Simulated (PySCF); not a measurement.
The scaffold allyl-X carries different groups X. All species are isolated molecules in the gas phase. One relaxed conformer stands for each flexible species; it need not be the lowest. Strings in code marks are SMILES.

The four lowest singlet excitations (Tamm–Dancoff). Method: B3LYP-D3(BJ)/def2-TZVP (PySCF 2.14.0). B3LYP has the VWN-RPA correlation part, as in Gaussian. Excitations are Tamm–Dancoff values on a coarser integration grid. The basis has no diffuse functions, so Rydberg states are missing or too high.

| state | energy (eV) | wavelength (nm) | oscillator strength |
|---|---|---|---|
| S1 | 7.36 | 168 | 0.100 |
| S2 | 7.79 | 159 | 0.417 |
| S3 | 7.91 | 157 | 0.037 |
| S4 | 7.96 | 156 | 0.002 |

**Question.** Name which member gives these states.
(A) `C=CCNC` (C–C–C–N torsion 123°, C–C–N–C torsion 179°)
(B) `C=CCCF` (C–C–C–C torsion 116°, C–C–C–F torsion 176°)
(C) `C=CCO[SiH3]` (C–C–C–O torsion 0°, C–C–O–Si torsion -180°)
(D) `C=CCC` (C–C–C–C torsion 120°)

**Answer.** D, `C=CCC` (C–C–C–C torsion 120°)
